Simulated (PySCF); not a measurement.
Donors bound to B(CH3)3. Isolated molecules, 0 K electronic values unless said otherwise. One relaxed conformer stands for each flexible species; it need not be the lowest. Strings in code marks are SMILES.

Level of theory: PBE-D3(BJ)/def2-TZVP // B3LYP-D3(BJ)/def2-SVP in PySCF 2.14.0. All candidates: neutral, multiplicity 1. 

The HOMO–LUMO gap is 8.05 eV. The HOMO comes out as -8.99 eV and the LUMO is -0.94 eV.

Which member has these values?
A) `CSC`
B) [B(CH3)3(pyridine)]
C) [B(CH3)3(H2O)]
D) `C#N`

D, `C#N`. The others give `CSC`: 4.98 eV, -5.03 eV, -0.06 eV; [B(CH3)3(pyridine)]: 3.08 eV, -5.86 eV, -2.78 eV; [B(CH3)3(H2O)]: 5.51 eV, -6.45 eV, -0.94 eV
